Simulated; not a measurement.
`N#COCF` at its PBE0-D4/def2-TZVP geometry, where that method's forces vanish. Total charge 0; spin multiplicity 1.

```xyz
7

N    -1.1612    1.0121   -1.9809
C    -1.0016    0.4997   -0.9595
O    -0.8480   -0.0716    0.1803
C     0.5216   -0.2865    0.5546
F     0.4731   -0.8998    1.7407
H     1.0202    0.6811    0.6510
H     0.9958   -0.9351   -0.1862
```

(1) What forces (eV/Å) does ωB97M-V/def2-TZVPP give on these atoms in the Gaussian-basis code of the program? (Estimate.)

## Answers

(1) Computed: 
```
N1   0.050 -0.112  0.222
C2  -0.085  0.296 -0.590
O3  -0.102 -0.179  0.360
C4   0.251  0.148 -0.294
F5  -0.018 -0.124  0.241
H6  -0.049 -0.098 -0.013
H7  -0.047  0.068  0.073
```

Wall-clock time of a run on this molecule: PBE0-D4/def2-TZVP relaxation, 17 s. It ran on 2 threads of AMD EPYC 7R13. Shared host; development build.
